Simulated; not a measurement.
Job for the program: R-wB97X-V/def2-TZVPPD on H2S (SMILES S) with ghost functions. Files ending in .json are basis or fitting sets from the Basis Set Exchange.

Input:
```yaml
crystal:
  periodic: [false, false, false]
  atoms:
    - {symbol: S, position_ang: [0.98363724, -0.35009246, 3.69882556]}
    - {symbol: H, position_ang: [-0.27011913, -0.36551878, 4.17865498]}
    - {symbol: H, position_ang: [0.56148294, -0.15258341, 2.43780707]}
basis:
  gaussian:
    orbitals: def2-TZVPPD.json
    ghost_atoms:
      - {symbol: C, position_ang: [-0.51234001, 0.75207879, 0.16926741]}
      - {symbol: C, position_ang: [-0.53787904, -0.43811175, 0.04183468]}
      - {symbol: H, position_ang: [-0.48873917, 1.80894133, 0.28203755]}
      - {symbol: H, position_ang: [-0.55901637, -1.49513684, -0.06996272]}
hamiltonian:
  xc: {name: wB97X-V}
scf: {lower_state_search: off}
```

Question: What total energy does the run end on?

Answer: -399.3436 hartree.
